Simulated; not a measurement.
Input file:

```yaml
crystal:
  periodic: [false, false, false]
  atoms:
    - {symbol: Ta, position_ang: [0.000000, 0.000000, 3.559867]}
    - {symbol: O, position_ang: [0.000000, 0.000000, -1.303133]}
    - {symbol: H, position_ang: [0.000000, 0.000000, -2.256733]}
basis:
  gaussian: {orbitals: def2-SVP}
magnetization: {spin_polarized: false}
correlation: {method: bccd, electrons: all}
accuracy: high
```

```sh
$ dft run in.yaml --threads 1 --pin off --events-out ev --progress --plain --max-ram 2393MiB
```

Log:

```
885 factors; integrals over basis functions are off by at most 8.0e-9 eV
mean field evaluation 1: about -3567.7197 eV, gradient 5.1e1 eV
mean field evaluation 2: about -3567.7202 eV, gradient 5.1e1 eV
mean field evaluation 4: about -3570.6057 eV, gradient 3.4e1 eV
mean field evaluation 8: about -3574.0102 eV, gradient 1.6e0 eV
mean field evaluation 16: about -3574.1391 eV, gradient 2.7e0 eV
mean field evaluation 32: about -3574.2499 eV, gradient 3.8e-2 eV
mean field evaluation 64: about -3574.0675 eV, gradient 9.5e-1 eV
mean field evaluation 96: about -3574.0054 eV, gradient 5.5e0 eV
mean field evaluation 128: about -3574.2526 eV, gradient 4.8e-3 eV
mean field evaluation 160: about -3574.2497 eV, gradient 1.3e-1 eV
...
cycle 290  -13.89127967 eV  change    6.2e-2 eV  update   3.8e-3
cycle 291  -13.87445388 eV  change    1.7e-2 eV  update   1.2e-3
cycle 292  -13.87009622 eV  change    4.4e-3 eV  update   2.5e-3
cycle 293  -13.86068109 eV  change    9.4e-3 eV  update   2.9e-3
cycle 294  -13.85341986 eV  change    7.3e-3 eV  update   3.6e-3
cycle 295  -13.86934613 eV  change   -1.6e-2 eV  update   4.2e-3
cycle 296  -13.88621474 eV  change   -1.7e-2 eV  update   2.9e-3
cycle 297  -13.89234704 eV  change   -6.1e-3 eV  update   1.6e-3
cycle 298  -13.89488635 eV  change   -2.5e-3 eV  update   1.1e-3
cycle 299  -14.03354786 eV  change   -1.4e-1 eV  update   9.1e-4
Error: not converged in 300 cycles: update norm 1.111e-2, energy change 1.057e-1 eV, smallest ratio of the change in the update to the step in singles and doubles: 4.7e-4
```

The run gave no result to rely on (not converged).

Ran on 1 thread of Intel Xeon 6975P-C, shared host: 1.8 min wall, 0.19 GiB peak host memory.
